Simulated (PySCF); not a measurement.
C4H4NO (charge -1).
Cartesian coordinates in Å at the GFN2-xTB level; atoms count from 1:
```
atom  x, y, z in Å
N1    -2.309    1.669   -0.507
C2    -1.687    0.723   -0.296
C3    -0.855   -0.393    0.035
C4     0.480    0.121    0.516
C5     1.616   -0.196   -0.165
O6     1.743   -0.922   -1.185
H7    -1.380   -1.024    0.773
H8    -0.648   -0.985   -0.863
H9     0.496    0.773    1.379
H10    2.552    0.239    0.292
```

Structure optimised with GFN2-xTB, isolated species.

Masses are those of the commonest isotopes; rigid-rotor values at the optimised geometry. The values belong to one conformer with, in the numbering `[N:1]#[C:2][CH2:3]/[CH:4]=[CH:5]\[O-:6]`, C2–C3–C4–C5 -118°.

Task: What are A, B and C (MHz)?

Result: Ia = 46.72, Ib = 271.56, Ic = 278.70 u·Å²; 505379 MHz·u·Å²/I gives A = 10817, B = 1861, C = 1813 MHz.

Task: What kind of rotor is it?

Result: A near-prolate asymmetric top. Ray's parameter κ = (2B − A − C)/(A − C) = -0.989; −1 is the prolate and +1 the oblate limit.

Task: Is it planar, by Δ = Ic − Ia − Ib?

Result: Not planar: Δ = Ic − Ia − Ib = -39.58 u·Å². For a rigid frame Δ = −2 Σ m c², so Σ m c² = 19.79 u·Å² lies off the ab plane: 5.41 from hydrogen and 14.38 from heavier atoms. The atom farthest from that plane is 1.81 Å away.

Task: Estimate the classical rotational partition function at 10 K, 298.15 K and 500 K.

Result: Point group C1, symmetry number σ = 1; q = (√π/σ)·√((kT/h)³/(ABC)), k/h = 20836.6 MHz/K: 882 at 10 K, 144000 at 298.15 K, 312000 at 500 K.

No frequency check. Zero-point vibration and centrifugal distortion are left out.

These are computed values.

The PBE0/pcSseg-1 NMR shielding run behind this (10 atoms in its input) took 13 s on one thread of Intel Xeon Platinum 8488C, with a peak memory of 0.53 GiB. The host was shared, so the time is rough.
